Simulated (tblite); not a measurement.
Species: C₆H₉ (doublet state).
Structure used (GFN2-xTB), in Å, numbered top down from 1:
```
atom  x, y, z in Å
C1    -2.6899    0.1204   -0.3438
C2    -1.6158   -0.2179    0.3513
C3    -0.2864   -0.4314   -0.2372
C4     0.6893   -1.3639    0.3537
C5     0.9387    0.0537    0.5652
C6     2.0903    0.7681   -0.1051
H7    -3.6481    0.2669    0.1239
H8    -2.6536    0.2589   -1.4122
H9    -1.6746   -0.3509    1.4237
H10   -0.2728   -0.3173   -1.3207
H11    1.2930   -2.0960   -0.1429
H12    0.6861    0.4692    1.5363
H13    2.9890    0.6965    0.5057
H14    2.2987    0.3295   -1.0786
H15    1.8517    1.8222   -0.2415
```

Computed values, GFN2-xTB/tblite, gas phase, harmonic and unscaled. Against measured fundamentals such values can be off by several per cent, at times by over 20. One conformer, not necessarily the lowest. Open shells enter through the occupations alone, without spin polarisation, and single modes of such species can be off by tens of per cent.

Harmonic wavenumbers (cm⁻¹): 90.3, 144.9, 196.0, 230.1, 356.9, 393.2, 442.3, 621.0, 708.6, 812.3, 859.5, 877.5, 948.8, 953.3, 995.0, 1009.4, 1034.5, 1059.3, 1087.6, 1146.4, 1164.4, 1228.7, 1247.1, 1299.4, 1399.8, 1408.5, 1443.2, 1489.7, 1492.4, 1693.3, 2955.8, 2997.1, 3008.4, 3019.5, 3035.2, 3058.6, 3099.1, 3128.1, 3132.2.

A = 8960, B = 2043, C = 1857 MHz; mass 81.070 u (most abundant isotopes); point group C1, symmetry number 1; spin multiplicity 2.

**Question.** What is the zero-point energy?

**Answer.** Half the sum of the wavenumbers: 27634 cm⁻¹ = 79.01 kcal/mol.

**Question.** Entropy at 500 K, 1 bar (ideal gas, RRHO, classical rotation)?

**Answer.** Translation 41.69, rotation 28.19, vibration 29.24, spin (R ln 2) 1.38: S = 100.5 cal/(mol K).

**Question.** And Cp and H(500 K) − H(0)?

**Answer.** Cp = 42.18 cal/(mol K), of which vibrations give 34.23 (their classical limit is 39 R = 77.5); H(500 K) − H(0) = 12.12 kcal/mol without the zero-point energy, 8.15 from vibrations.

**Question.** Blend soft modes into free rotors: weight 1/[1 + (100 cm⁻¹/ν̃)⁴] for the oscillator and the rest for a rotor with moment μB/(μ + B), μ = h/(8π²ν), B = 10⁻⁴⁴ kg m². What vibrational entropy results?

**Answer.** 28.35 cal/(mol K) in place of 29.24, which changes −T·S at 500 K by +0.45 kcal/mol.

**Question.** How do the functions run with temperature in this model?

**Answer.** 
| T (K) | S (cal/(mol K)) | Cp (cal/(mol K)) | H − H(0) (kcal/mol) | G − H(0) (kcal/mol) | ln q(vib) |
| --- | --- | --- | --- | --- | --- |
| 150 | 68.0 | 16.9 | 1.79 | -8.42 | 1.19 |
| 250 | 78.2 | 23.7 | 3.80 | -15.74 | 2.60 |
| 298.15 | 82.7 | 27.4 | 5.03 | -19.61 | 3.31 |
| 400 | 91.9 | 35.4 | 8.24 | -28.50 | 4.89 |
| 600 | 108.7 | 47.8 | 16.63 | -48.59 | 8.16 |
| 900 | 130.6 | 59.8 | 32.92 | -84.58 | 13.08 |

q(vib) and H(0) count from the zero-point level.

Hindered rotation and anharmonicity are outside this model. Other conformers, if any are populated, would add a mixing term that is left out. The structure is chiral; the term R ln 2 for an equal mix with its mirror image is left out.

Run time: the GFN2-xTB harmonic vibrations run behind this (15 atoms in its input) took 0.27 s (wall time) on one thread of Arm Neoverse V2, with a peak memory of 0.17 GiB. The host was shared, so the time is rough.
